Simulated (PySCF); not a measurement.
Isomers of C4H12N2.

All values: B3LYP/def2-SVPD (PySCF) at PBE0-D3(BJ)/def2-SVP geometries, gas phase, one conformer each. Core orbitals are frozen in the response; Δα² is half the sum of the squared differences of the principal polarisabilities.

(1) Rank by vertical ionisation energy (ΔSCF), lowest first.
A. `[CH3:1][CH2:2][NH:3][CH2:4][CH2:5][NH2:6]` with C1–C2–N3–C4 179°, C2–N3–C4–C5 81°, N3–C4–C5–N6 55°, C4–C5–N6–H 67° and -46°
B. `[CH3:1][NH:2][C@@H:3]([CH3:4])[CH2:5][NH2:6]` with C1–N2–C3–C4 73°, N2–C3–C5–N6 60°, C3–C5–N6–H -50° and -167°
C. `[CH3:1][NH:2][CH2:3][CH2:4][NH:5][CH3:6]` with C1–N2–C3–C4 179°, N2–C3–C4–N5 66°, C3–C4–N5–C6 -74°

(2) Rank by HOMO energy, highest first.
A. `[CH3:1][NH:2][CH2:3][CH2:4][CH2:5][NH2:6]` with C1–N2–C3–C4 71°, N2–C3–C4–C5 67°, C3–C4–C5–N6 -64°, C4–C5–N6–H 177° and -65°
B. `[CH3:1][NH:2][C@@H:3]([CH3:4])[CH2:5][NH2:6]` with C1–N2–C3–C4 73°, N2–C3–C5–N6 60°, C3–C5–N6–H -50° and -167°
C. `[CH3:1][C@H:2]([NH2:3])[CH2:4][CH2:5][NH2:6]` with C1–C2–N3–H -62° and 54°, C1–C2–C4–C5 -64°, C2–C4–C5–N6 180°, C4–C5–N6–H 180° and 63°
D. `[CH3:1][CH2:2][NH:3][CH2:4][CH2:5][NH2:6]` with C1–C2–N3–C4 179°, C2–N3–C4–C5 81°, N3–C4–C5–N6 55°, C4–C5–N6–H 67° and -46° (N-ethylethylenediamine)

(3) Rank by HOMO–LUMO gap, lowest first.
A. `[CH3:1][NH:2][CH2:3][CH2:4][CH2:5][NH2:6]` with C1–N2–C3–C4 71°, N2–C3–C4–C5 67°, C3–C4–C5–N6 -64°, C4–C5–N6–H 177° and -65°
B. `[CH3:1][NH:2][CH2:3][CH2:4][NH:5][CH3:6]` with C1–N2–C3–C4 179°, N2–C3–C4–N5 66°, C3–C4–N5–C6 -74°
C. `[CH3:1][C@H:2]([NH2:3])[CH2:4][CH2:5][NH2:6]` with C1–C2–N3–H -62° and 54°, C1–C2–C4–C5 -64°, C2–C4–C5–N6 180°, C4–C5–N6–H 180° and 63° (1,3-butanediamine)
D. `[CH3:1][NH:2][C@@H:3]([CH3:4])[CH2:5][NH2:6]` with C1–N2–C3–C4 73°, N2–C3–C5–N6 60°, C3–C5–N6–H -50° and -167°
E. `[CH3:1][CH2:2][C@H:3]([NH2:4])[CH2:5][NH2:6]` with C1–C2–C3–N4 -55°, C2–C3–N4–H -46° and 70°, C2–C3–C5–N6 72°, C3–C5–N6–H 77° and -167°

Answers

(1) C (7.83 eV), B (8.27 eV), A (8.47 eV).

(2) A (-5.62 eV), B (-6.14 eV), D (-6.32 eV), C (-6.67 eV).

(3) A (5.88 eV), B (6.15 eV), D (6.56 eV), E (6.78 eV), C (7.09 eV).

All values together:

```
       SMILES  μ (D)  HOMO (eV)  LUMO (eV)  α (Å³)  Δα (Å³)  ΔSCF removal energy (eV)
       CCNCCN   2.31      -6.32       0.34   10.52     2.06                      8.47
       CNCCCN   2.57      -5.62       0.26   10.38     1.69                      7.85
 CC[C@H](N)CN   0.37      -6.42       0.36   10.35     1.87                      8.59
       CNCCNC   1.35      -5.72       0.43   10.57     2.18                      7.83
 C[C@H](N)CCN   1.33      -6.67       0.42   10.48     2.28                         –
CN[C@@H](C)CN   1.76      -6.14       0.42   10.44     1.90                      8.27
```

Conformers: `[CH3:1][CH2:2][NH:3][CH2:4][CH2:5][NH2:6]` with C1–C2–N3–C4 179°, C2–N3–C4–C5 81°, N3–C4–C5–N6 55°, C4–C5–N6–H 67° and -46°; `[CH3:1][NH:2][CH2:3][CH2:4][CH2:5][NH2:6]` with C1–N2–C3–C4 71°, N2–C3–C4–C5 67°, C3–C4–C5–N6 -64°, C4–C5–N6–H 177° and -65°; `[CH3:1][CH2:2][C@H:3]([NH2:4])[CH2:5][NH2:6]` with C1–C2–C3–N4 -55°, C2–C3–N4–H -46° and 70°, C2–C3–C5–N6 72°, C3–C5–N6–H 77° and -167°; `[CH3:1][NH:2][CH2:3][CH2:4][NH:5][CH3:6]` with C1–N2–C3–C4 179°, N2–C3–C4–N5 66°, C3–C4–N5–C6 -74°; `[CH3:1][C@H:2]([NH2:3])[CH2:4][CH2:5][NH2:6]` with C1–C2–N3–H -62° and 54°, C1–C2–C4–C5 -64°, C2–C4–C5–N6 180°, C4–C5–N6–H 180° and 63°; `[CH3:1][NH:2][C@@H:3]([CH3:4])[CH2:5][NH2:6]` with C1–N2–C3–C4 73°, N2–C3–C5–N6 60°, C3–C5–N6–H -50° and -167°.

A dash marks a removal energy that wasn't run or isn't settled.

**Question.** By how much does the ΔSCF value exceed −ε(HOMO) over the species that have both?

**Answer.** By 2.11 to 2.23 eV, 2.16 eV on average, over 5 species.

Timing: 6 timed runs behind this (TDDFT B3LYP/def2-SVPD; inputs of 18 atoms) needed 51 s to 2.5 min of wall time each (median 80 s), on one thread (processor not recorded).
